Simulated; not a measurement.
# Energy of hypothetical simple cubic Mg (space group No. 221, one atom per cell) less that of hcp Mg, by level of theory

No measured value is used here.

```json
[
 {"level (code)": "PBE", "value (meV/atom)": "380"},
 {"level (code)": "PBEsol", "value (meV/atom)": "395"},
 {"level (code)": "PBE-D3(BJ)", "value (meV/atom)": "___"},
 {"level (code)": "r²SCAN", "value (meV/atom)": "461"}
]
```

Question: Some entries are withheld; supply them.

Answer: 
- PBE-D3(BJ), value (meV/atom): 425

Each level is taken at its own relaxed cell. The program's density-functional and Hartree–Fock values are scalar-relativistic unless marked +SOC, with PAW data made under PBE.
